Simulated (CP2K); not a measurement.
# HF/3-21G run of C3H6F2 (1,3-difluoropropane)

Aim: the vertical singlet–triplet gap of C3H6F2 (1,3-difluoropropane) at HF/3-21G, from 2 runs. 

The results are computed with CP2K 2026.2.

4 further runs of the same task are left out: 2 that didn't finish, 2 set aside as unsound or not needed.

### Step 1. Starting point

C3H6F2: 11 atoms, total charge 0, spin state singlet. As SMILES, `FCCCF`. The coordinates come from a PBE0-D4/def2-TZVP relaxation. This is one conformer, not always the lowest.

Bond lengths: F1–C2 1.383 Å, C2–C3 1.509 Å, C3–C4 1.507 Å, C4–F5 1.386 Å, C2–H6 1.096 Å, C2–H7 1.093 Å, C3–H8 1.093 Å, C3–H9 1.095 Å, C4–H10 1.095 Å, C4–H11 1.093 Å. Some angles: F1–C2–C3 109.8°, C2–C3–C4 112.4°, C3–C4–F5 110.3°, F1–C2–H6 107.7°, F1–C2–H7 107.9°, C3–C2–H6 111.1°, C3–C2–H7 111.3°, C2–C3–H8 109.6°, C2–C3–H9 109.3°, C4–C3–H8 109.6°.

### Step 2. A single-point energy at HF/3-21G

The input, calc.inp:

```
&GLOBAL
 PROJECT calc
 RUN_TYPE ENERGY
 PRINT_LEVEL MEDIUM
&END GLOBAL
&FORCE_EVAL
 METHOD Quickstep
 &DFT
  BASIS_SET_FILE_NAME ./3_21g.basis
  POTENTIAL_FILE_NAME POTENTIAL
  CHARGE 0
  MULTIPLICITY 1
  &QS
   METHOD GAPW
   EPS_DEFAULT 1.0E-10
  &END QS
  &MGRID
   CUTOFF 280
   REL_CUTOFF 50
   NGRIDS 4
  &END MGRID
  &POISSON
   PERIODIC NONE
   POISSON_SOLVER MULTIPOLE
  &END POISSON
  &SCF
   SCF_GUESS ATOMIC
   EPS_SCF 1.0E-07
   MAX_SCF 150
   ADDED_MOS 3
   &DIAGONALIZATION
    ALGORITHM STANDARD
   &END DIAGONALIZATION
   &MIXING
    METHOD DIRECT_P_MIXING
    ALPHA 0.4
   &END MIXING
  &END SCF
  &XC
   &XC_FUNCTIONAL NONE
   &END XC_FUNCTIONAL
   &HF
    FRACTION 1
    &SCREENING
     EPS_SCHWARZ 1.0E-10
     SCREEN_ON_INITIAL_P F
    &END SCREENING
    &INTERACTION_POTENTIAL
     POTENTIAL_TYPE COULOMB
    &END INTERACTION_POTENTIAL
    &MEMORY
     MAX_MEMORY 1050
    &END MEMORY
   &END HF
  &END XC
  &PRINT
   &MOMENTS
    PERIODIC F
    REFERENCE COM
    MAX_MOMENT 1
   &END MOMENTS
   &MO ON
    ENERGIES T
    OCCUPATION_NUMBERS T
    NDIGITS 6
    &EACH
     QS_SCF 0
    &END EACH
    ADD_LAST NUMERIC
   &END MO
   &LOWDIN ON
   &END LOWDIN
   &HIRSHFELD OFF
   &END HIRSHFELD
   &MO_MOLDEN ON
    NDIGITS 8
   &END MO_MOLDEN
  &END PRINT
 &END DFT
 &SUBSYS
  &CELL
   ABC [angstrom] 10.9 10.6 9.9
   PERIODIC NONE
  &END CELL
  &COORD
   F     -1.964400     1.432700    -0.107100
   C     -0.715300     1.000700     0.300600
   C     -0.375000    -0.298800    -0.387800
   C      0.967500    -0.838200     0.034700
   F      1.975600     0.040200    -0.331200
   H     -0.744500     0.875300     1.388600
   H      0.008000     1.781800     0.054100
   H     -0.388200    -0.154300    -1.471600
   H     -1.138100    -1.046200    -0.147100
   H      1.026200    -0.968100     1.120800
   H      1.173400    -1.798000    -0.445900
  &END COORD
  &TOPOLOGY
   &CENTER_COORDINATES
   &END CENTER_COORDINATES
  &END TOPOLOGY
  &KIND F
   BASIS_SET 3-21G
   POTENTIAL ALL
   LEBEDEV_GRID 194
   RADIAL_GRID 100
  &END KIND
  &KIND C
   BASIS_SET 3-21G
   POTENTIAL ALL
   LEBEDEV_GRID 194
   RADIAL_GRID 100
  &END KIND
  &KIND H
   BASIS_SET 3-21G
   POTENTIAL ALL
   LEBEDEV_GRID 194
   RADIAL_GRID 100
  &END KIND
 &END SUBSYS
&END FORCE_EVAL
```

Run with:

```console
$ OMP_NUM_THREADS=1 cp2k.psmp -i calc.inp > calc.out 2>&1
```

What it wrote:

```text
CP2K| version string:                                       CP2K version 2026.2
[...]
 GLOBAL| Method name                                                        CP2K
[...]
 GLOBAL| Run type                                                         ENERGY
[...]
 DFT| Spin restricted Kohn-Sham (RKS) calculation                            RKS
 DFT| Multiplicity                                                             1
[...]
 DFT| Charge                                                                   0
[...]
 QS| Method:                                                                GAPW
[...]
 QS| Density cutoff [a.u.]:                                                140.0
[...]
 QS| Relative density cutoff [a.u.]:                                        25.0
[...]
                             - Atoms:                                         11
[...]
                             - Spherical basis functions:                     57
[...]
 Number of electrons:                                                         42
[...]
     1 P_Mix/Diag. 0.40E+00    0.6     0.49355950      -315.4556706767 -3.15E+02
[...]
    15 DIIS/Diag.  0.14E-06    0.2     0.00000005      -314.2441857497 -1.14E-13
  *** SCF run converged in    15 steps ***
[...]
  Overlap energy of the core charge distribution:               0.00000492701387
  Self energy of the core charge distribution:               -304.92786297996633
  Core Hamiltonian energy:                                    -26.90540962151463
  Hartree energy:                                              86.84745443961205
  Exchange-correlation energy:                                  0.00000000000000
  Hartree-Fock Exchange energy:                               -37.80815160351962
[...]
                     Mulliken Population Analysis
 #  Atom  Element  Kind  Atomic population                           Net charge
       1     F        1          9.413908                             -0.413908
       2     C        2          5.939842                              0.060158
       3     C        2          6.569484                             -0.569484
       4     C        2          5.968507                              0.031493
       5     F        1          9.413055                             -0.413055
       6     H        3          0.808612                              0.191388
       7     H        3          0.782475                              0.217525
       8     H        3          0.747054                              0.252946
       9     H        3          0.766236                              0.233764
      10     H        3          0.802652                              0.197348
      11     H        3          0.788173                              0.211827
 # Total charge                             42.000000                 -0.000000
[...]
  Dipole moment [Debye]
    X=  0.2953045E+00 Y= -0.2076040E+01 Z=  0.9893707E+00  Total=      2.3186207
 ENERGY| Total FORCE_EVAL ( QS ) energy [hartree]           -314.244185749706048
[...]
```

Run time: 4.8 s. Hardware: 1 thread of Arm Neoverse V2, shared host; peak memory 0.57 GiB.

### Step 3. The triplet at the same level

The input, qs.inp:

```
&GLOBAL
  PROJECT qs
  RUN_TYPE ENERGY
  PRINT_LEVEL MEDIUM
&END GLOBAL

&FORCE_EVAL
  METHOD QS
  &DFT
    BASIS_SET_FILE_NAME ./3_21g.basis
    POTENTIAL_FILE_NAME POTENTIAL
    MULTIPLICITY 3
    UNRESTRICTED_KOHN_SHAM T
    &QS
      METHOD GAPW
      EPS_DEFAULT 1.0E-10
    &END QS
    &MGRID
      CUTOFF 280
      REL_CUTOFF 50
      NGRIDS 4
    &END MGRID
    &POISSON
      PERIODIC NONE
      POISSON_SOLVER MULTIPOLE
    &END POISSON
    &SCF
      SCF_GUESS ATOMIC
      EPS_SCF 1.0E-06
      MAX_SCF 40
      &OT
        MINIMIZER CG
        PRECONDITIONER FULL_SINGLE_INVERSE
        LINESEARCH 3PNT
      &END OT
      &OUTER_SCF
        EPS_SCF 1.0E-06
        MAX_SCF 10
      &END OUTER_SCF
    &END SCF
    # exchange and correlation
    &XC
      &XC_FUNCTIONAL NONE
      &END XC_FUNCTIONAL
      # exact exchange
      &HF
        FRACTION 1
        &SCREENING
          EPS_SCHWARZ 1.0E-10
        &END SCREENING
        &MEMORY
          MAX_MEMORY 1050
        &END MEMORY
      &END HF
    &END XC
    &PRINT
      &MOMENTS
        PERIODIC F
        REFERENCE COM
        MAX_MOMENT 1
      &END MOMENTS
      &MO_CUBES
        NLUMO 5
        NHOMO -1
        WRITE_CUBE F
      &END MO_CUBES
      &LOWDIN ON
      &END LOWDIN
      &HIRSHFELD OFF
      &END HIRSHFELD
      &MO_MOLDEN ON
        NDIGITS 8
        NLUMO 5
      &END MO_MOLDEN
    &END PRINT
  &END DFT
  # atoms, cell and kinds
  &SUBSYS
    # box in angstrom
    &CELL
      ABC 10.9 10.6 9.9
      PERIODIC NONE
    &END CELL
    &COORD
      UNIT bohr
      F     -3.7121780     2.7074106    -0.2023897
      C     -1.3517211     1.8910489     0.5680517
      C     -0.7086473    -0.5646502    -0.7328358
      C      1.8283100    -1.5839684     0.0655735
      F      3.7333429     0.0759670    -0.6258773
      H     -1.4069011     1.6540773     2.6240737
      H      0.0151178     3.3671140     0.1022342
      H     -0.7335917    -0.2915847    -2.7809210
      H     -2.1506973    -1.9770315    -0.2779787
      H      1.9392369    -1.8294439     2.1180050
      H      2.2174046    -3.3977276    -0.8426289
    &END COORD
    &TOPOLOGY
      &CENTER_COORDINATES
      &END CENTER_COORDINATES
    &END TOPOLOGY
    &KIND F
      BASIS_SET 3-21G
      POTENTIAL ALL
      LEBEDEV_GRID 194
      RADIAL_GRID 100
    &END KIND
    &KIND C
      BASIS_SET 3-21G
      POTENTIAL ALL
      LEBEDEV_GRID 194
      RADIAL_GRID 100
    &END KIND
    &KIND H
      BASIS_SET 3-21G
      POTENTIAL ALL
      LEBEDEV_GRID 194
      RADIAL_GRID 100
    &END KIND
  &END SUBSYS
&END FORCE_EVAL
```

Run with:

```console
$ OMP_NUM_THREADS=1 cp2k.psmp qs.inp > qs.out
```

What it wrote:

```text
CP2K| version string:                                       CP2K version 2026.2
[...]
 GLOBAL| Method name                                                        CP2K
[...]
 GLOBAL| Run type                                                         ENERGY
[...]
 DFT| Spin unrestricted (spin-polarized) Kohn-Sham calculation               UKS
 DFT| Multiplicity                                                             3
[...]
 DFT| Charge                                                                   0
[...]
 QS| Method:                                                                GAPW
[...]
 QS| Density cutoff [a.u.]:                                                140.0
[...]
 QS| Relative density cutoff [a.u.]:                                        25.0
[...]
                             - Atoms:                                         11
[...]
                             - Spherical basis functions:                     57
[...]
 Number of electrons:                                                         22
[...]
     1 OT CG       0.64E-01    0.7     0.32839997      -294.7285599853 -2.95E+02
[...]
    30 OT CG       0.33E-01    0.4     0.00000091      -313.8656018806 -5.37E-11
  *** SCF run converged in    30 steps ***
[...]
  Overlap energy of the core charge distribution:               0.00000492701392
  Self energy of the core charge distribution:               -304.92786297996633
  Core Hamiltonian energy:                                    -26.56521172702009
  Hartree energy:                                              86.85271525380402
  Exchange-correlation energy:                                  0.00000000000000
  Hartree-Fock Exchange energy:                               -37.78927373383124
[...]
                     Mulliken Population Analysis
 #  Atom  Element  Kind  Atomic population (alpha,beta) Net charge  Spin moment
       1     F        1         4.709720     4.709554    -0.419274     0.000167
       2     C        2         2.983386     2.957321     0.059293     0.026064
       3     C        2         3.147270     3.324677    -0.471947    -0.177407
       4     C        2         3.831311     2.767846    -0.599157     1.063465
       5     F        1         4.921914     3.920318     0.157769     1.001596
       6     H        3         0.405984     0.408507     0.185508    -0.002523
       7     H        3         0.410975     0.412161     0.176863    -0.001186
       8     H        3         0.408463     0.382023     0.209514     0.026441
       9     H        3         0.427159     0.361479     0.211363     0.065680
      10     H        3         0.380944     0.375913     0.243143     0.005031
      11     H        3         0.372873     0.380201     0.246926    -0.007328
 # Total charge and spin       22.000000    20.000000    -0.000000     2.000000
[...]
  Dipole moment [Debye]
    X=  0.2914226E+01 Y= -0.7054495E+00 Z=  0.4364074E+00  Total=      3.0299869
[...]
 HOMO - LUMO gap [eV] :   12.827034
 ENERGY| Total FORCE_EVAL ( QS ) energy [hartree]           -313.865601880635381
[...]
```

Wall time 5.3 min (1 thread of Arm Neoverse V2, shared host); peak memory 0.6 GiB.

### Step 4. Results

At HF/3-21G:

```
                                        quantity          value
                           singlet: total energy  -314.24419 Eh
                          singlet: dipole moment         2.32 D
                            singlet: HOMO energy      -13.14 eV
                            singlet: LUMO energy        6.86 eV
                          singlet: HOMO–LUMO gap       20.00 eV
                           triplet: total energy  -313.86560 Eh
                          triplet: dipole moment         3.03 D
     triplet: HOMO energy (highest over α and β)       -3.27 eV
      triplet: LUMO energy (lowest over α and β)        0.15 eV
                                   triplet: ⟨S²⟩          2.010
vertical energy of the triplet above the singlet      10.302 eV
```

What this shows: At this shape the triplet lies 10.30 eV (994 kJ/mol) above the singlet.
